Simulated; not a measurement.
The input, for the program:

```yaml
crystal:
  periodic: [false, false, false]
  atoms:
    - {symbol: O, position_ang: [0.000000, -0.114833, 0.934723]}
    - {symbol: O, position_ang: [0.000000, 0.114833, -0.934723]}
    - {symbol: H, position_ang: [0.000000, 0.851694, 1.008223]}
    - {symbol: H, position_ang: [0.000000, -0.851694, -1.008223]}
basis:
  gaussian: {orbitals: cc-pVDZ}
total_charge: 1
magnetization: {spin_polarized: false, initial_magnetization: 1}
correlation: {active_space: {ras: {orbitals: [6, 1, 29], electrons: 13, max_holes: 2, max_particles: 2}, fixed_orbitals: true}}
```

```sh
$ dft run in.yaml --threads 1 --pin off --events-out ev --progress --plain --max-ram 2393MiB
```

Output:

```
349 factors; integrals over basis functions are off by at most 1.5e-3 eV
mean field evaluation 1: about -4087.3654 eV, gradient 2.3e1 eV
mean field evaluation 2: about -4087.4122 eV, gradient 2.3e1 eV
mean field evaluation 4: about -4088.4292 eV, gradient 1.3e0 eV
mean field evaluation 8: about -4088.4402 eV, gradient 4.8e-2 eV
mean field evaluation 16: about -4088.4402 eV, gradient 3.1e-5 eV
mean field evaluation 32: about -4088.4377 eV, gradient 8.0e-1 eV
mean field evaluation 64: about -4090.9132 eV, gradient 8.2e-1 eV
mean field evaluation 96: about -4087.7743 eV, gradient 1.1e-2 eV
mean field -4090.92394769 eV, -150.3386821498 hartree, gradient 1.5e-6 eV, S^2 0.750000; 8 other end points of the search recorded, 0 dependent functions left out
reference -4090.92394769 eV, -150.3386821498 hartree; 9, 8 occupied and 29, 30 virtual orbitals, 349 factors
state -4100.29990934 eV, -150.6832423850 hartree
Total energy: -4100.29990934 eV, -150.6832423850 hartree
```

Natural occupations: 1.9858 1.9822 1.9765 1.9729 1.9727 1.9104 0.9997 0.0916 0.0189 0.0172 0.0117 0.0074 0.0069 0.0058 0.0050 0.0038 0.0036 0.0034 0.0034 0.0033 0.0030 0.0029 0.0028 0.0025.

Ran on 1 thread of Arm Neoverse V2, shared host: 2.9 s wall, 0.09 GiB peak host memory.
